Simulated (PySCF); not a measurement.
Molecule: SMILES CSC, C$_{2}$H$_{6}$S.

Bonds (- single, = double, # triple, : aromatic): C1-S2 1.803 Å, S2-C3 1.803 Å. C1 carries H4, H5, H6; C3 carries H7, H8, H9.

Geometry PBE0-D3(BJ)/def2-SVP throughout; GIAO in PySCF 2.14.0 with density-fitted response routines, gas phase, one conformer, non-relativistic; equivalent atoms averaged; functional PBE0.

(1) How do the shifts δ (against TMS, CS2 at the same level) depend on the basis set? (ppm; last column core-seconds on shared hosts with different chips, so compare them loosely)

(2) Which nucleus moves most, in ppm?

(3) Taking the largest basis, pcSseg-2 (199 functions), as the yardstick, rank the others by their worst heavy-atom deviation.

Results:

(1) 
| basis set | functions | C1/C3 | S2 | H4/H5/H6/H7/H8/H9 | core-s |
| --- | --- | --- | --- | --- | --- |
| STO-3G | 25 | 23.1 | -111.1 | 0.69 | 1.7 |
| 6-31G | 43 | 20.4 | -127.9 | 1.83 | 3.2 |
| pcSseg-0 | 43 | 22.3 | -145.1 | 1.58 | 2.1 |
| 6-31G* | 58 | 19.7 | -82.7 | 1.78 | 3.8 |
| def2-SVP | 76 | 20.3 | -88.7 | 1.65 | 4.1 |
| cc-pVDZ | 76 | 21.4 | -93.8 | 1.78 | 3.6 |
| pcSseg-1 | 88 | 22.0 | -99.1 | 1.88 | 4 |
| 6-311+G(2d,p) | 125 | 22.2 | -70.6 | 2.06 | 8.2 |
| aug-cc-pVDZ | 127 | 22.8 | -71.2 | 2.10 | 6.3 |
| def2-TZVP | 135 | 22.1 | -74.9 | 1.95 | 9.9 |
| IGLO-III | 174 | 22.3 | -62.3 | 2.07 | 9.2 |
| cc-pVTZ | 178 | 21.9 | -83.2 | 1.96 | 10 |
| pcSseg-2 | 199 | 22.6 | -74.0 | 2.01 | 8.3 |

(2) S2 (sulfide sulfur): from -145.1 ppm with pcSseg-0 to -62.3 ppm with IGLO-III. The smallest spread is 1.41 ppm, at H4/H5/H6/H7/H8/H9. Proton shifts span only some 12 ppm, so a few tenths of a ppm matter as much there as several ppm in carbon.

(3) def2-TZVP 0.8 ppm (135 functions), aug-cc-pVDZ 2.8 ppm (127 functions), 6-311+G(2d,p) 3.4 ppm (125 functions), 6-31G* 8.7 ppm (58 functions), cc-pVTZ 9.2 ppm (178 functions), IGLO-III 11.7 ppm (174 functions), def2-SVP 14.6 ppm (76 functions), cc-pVDZ 19.8 ppm (76 functions), pcSseg-1 25.1 ppm (88 functions), STO-3G 37.1 ppm (25 functions), 6-31G 53.9 ppm (43 functions), pcSseg-0 71.1 ppm (43 functions).

A small basis that lands close on one nucleus may do so by chance; judge by the trend and by all nuclei.

Hardware for the timed runs behind this: one thread of various AMD EPYC, Arm Neoverse and Intel Xeon processors. The machines were shared with other jobs.
